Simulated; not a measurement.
Rock-salt ScN was calculated with B3LYP (VWN-RPA form) (PAW).

Numerical settings: plane-wave cutoff 460 eV, 10×10×10 k mesh, Fermi–Dirac smearing 0.01 eV, scalar-relativistic PAW data made under PBE.

Pressure at four volumes; x = ln(V/11.543 Å³). One pressure is withheld.

| V (Å³/atom) | x | P (GPa) |
|---|---|---|
| 10.966 | -0.0513 | ? |
| 11.188 | -0.0312 | 7.16 |
| 11.543 | 0.0000 | 0.24 |
| 12.120 | 0.0488 | -8.95 |

Task: Pass a parabola P(x) through the three rows shown, estimate the bulk modulus and its pressure derivative near zero pressure, and predict the withheld pressure.

Result: Slopes between the rows: (0.24 − (7.16))/(0.0000 − (-0.0312)) = -221.79 and (-8.95 − (0.24))/(0.0488 − (0.0000)) = -188.32 GPa. Their difference over the span 0.0800 is c = 33.47/0.0800 = 418.4 GPa, so P(x) = 7.16 + (-221.79)(x − (-0.0312)) + 418.4 (x − (-0.0312))(x − (0.0000)). At the middle row B = −dP/dx = −[-221.79 + 418.4 × 0.0312] = 208.7 GPa, and B′ = dB/dP = 2c/B = 4.0. At x = -0.0513 the parabola gives 12.05 GPa; the run gives 12.08 GPa. The Birch–Murnaghan fit to the energies at all volumes has B0 = 207 GPa and B′ = 4.1.
